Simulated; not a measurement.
HgS (P3₂21, No. 154): smallest direct gap on the k points sampled by level of theory

No measured value is used here.

| level (code) | value (eV) | cell (Å³/atom) |
|---|---|---|
| LDA+SOC | 1.32 | 23.55 |
| PBE+SOC | 1.45 | 23.55 |
| revPBE | ___ | 47.65 |
| RPBE | ___ | 23.55 |
| PBE-D4 | ___ | 23.83 |
| PBEsol-D3(BJ) | 1.00 | 21.54 |
| rVV10 | 1.17 | 25.03 |
| B3LYP (VWN-RPA form) | 2.64 | 23.55 |
| dielectric-dependent PBE hybrid | ___ | 23.55 |
| HSE06+SOC | 2.31 | 23.55 |
| PBE0+SOC | 2.97 | 23.55 |
| Hartree–Fock | 8.50 | 23.55 |

### Question
Complete the blanks.

### Answer

- revPBE, value (eV): 2.54
- RPBE, value (eV): 1.52
- PBE-D4, value (eV): 1.30
- dielectric-dependent PBE hybrid, value (eV): 2.15

At these levels the smallest gap is indirect and lower: LDA+SOC 1.26, PBE+SOC 1.39, PBEsol-D3(BJ) 0.93, rVV10 1.15, HSE06+SOC 2.24, PBE0+SOC 2.91, Hartree–Fock 8.40 eV. Computed values are for a static lattice. Spin–orbit coupling is included only where a level's name says +SOC; with heavier elements it mostly lowers gaps and can invert bands.  The dielectric-dependent PBE hybrid took an exact-exchange fraction of 0.119 (1/ε∞ as computed). revPBE: the relaxed cell is about twice as large as the published one. Without a dispersion term, the Hg–S chains of cinnabar have moved far apart, so this gap is that of nearly separate chains, not of the real crystal. Values are at the measured cell; revPBE at the level's own relaxed cell; PBE-D4 at the level's own equilibrium cell; PBEsol-D3(BJ) at the level's own relaxed cell; rVV10 at the level's own relaxed cell. Cutoffs and k meshes differ between the levels. The program's density-functional and Hartree–Fock values are scalar-relativistic unless marked +SOC, with PAW data made under PBE.
